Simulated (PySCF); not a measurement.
Compound: C₄H₄O₂.
SMILES: `O=COC1=CC1`

Computed, not measured: MP2 and CCSD/aug-cc-pVDZ in PySCF, restricted Hartree–Fock reference, frozen core, non-relativistic, gas phase, PBE0-D3(BJ)/def2-SVP geometry.

E(HF) = -303.45588 Eh.

**Question.** How large is the problem?

**Answer.** 174 basis functions and 44 electrons; 6 orbitals frozen, which leaves o = 16 correlated occupied and v = 152 virtual orbitals. That is o·v = 2432 singles and o·v(o·v + 1)/2 = 2958528 distinct closed-shell doubles amplitudes before symmetry; the costliest CCSD step grows as o²v⁴ = 1.4 × 10^11.

**Question.** What are the MP2 and CCSD correlation energies?

**Answer.** MP2 -0.9231 Eh and CCSD -0.9511 Eh, which gives totals of -304.37900 and -304.40703 Eh. That is 0.809 eV for each correlated electron at CCSD (2497 kJ/mol in all, 0.312 % of the total energy); MP2 gives 97.1 % of the CCSD value.

**Question.** What is the T1 diagnostic?

**Answer.** 0.0152, below the customary warning level of 0.02. It is the norm of the spatial-orbital singles amplitudes over the root of the number of correlated electrons, so the norm is 0.086.

**Question.** How does correlation change the dipole moment?

**Answer.** HF gives 1.35 D and CCSD (unrelaxed density) 1.01 D, a change of -0.34 D.

Connected triples and the basis-set limit are missing.

The job also held the EOM ionisation roots. On Arm Neoverse V2, one thread, on a shared host, this took 9.8 min wall.

The values belong to the conformer `[O:1]=[CH:2][O:3][C:4]1=[CH:5][CH2:6]1`: O1–C2–O3–C4 0°, C2–O3–C4–C5 0°.
